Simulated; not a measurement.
Width of the whole s-p valence band of zinc-blende AlSb at several levels of theory

No measured value is used here.

| level (code) | value (eV) | cell (Å³/atom) |
|---|---|---|
| LDA | 10.78 | 28.87 |
| PBE | 10.73 | 28.87 |
| RPBE | 10.70 | 28.87 |
| rVV10 | ___ | 30.49 |
| r²SCAN | 11.16 | 28.87 |
| HSE06-D3(BJ) | ___ | 28.14 |
| Hartree–Fock | 15.20 | 28.87 |

Q: Complete the blanks.

A: 
- rVV10, value (eV): 10.45
- HSE06-D3(BJ), value (eV): 12.00

Widths are read from band energies on the run's k points.  Values are at the measured cell; rVV10 at the level's own relaxed cell; HSE06-D3(BJ) at the level's own equilibrium cell. Cutoffs and k meshes differ between the levels. The program's density-functional and Hartree–Fock values are scalar-relativistic unless marked +SOC, with PAW data made under PBE.
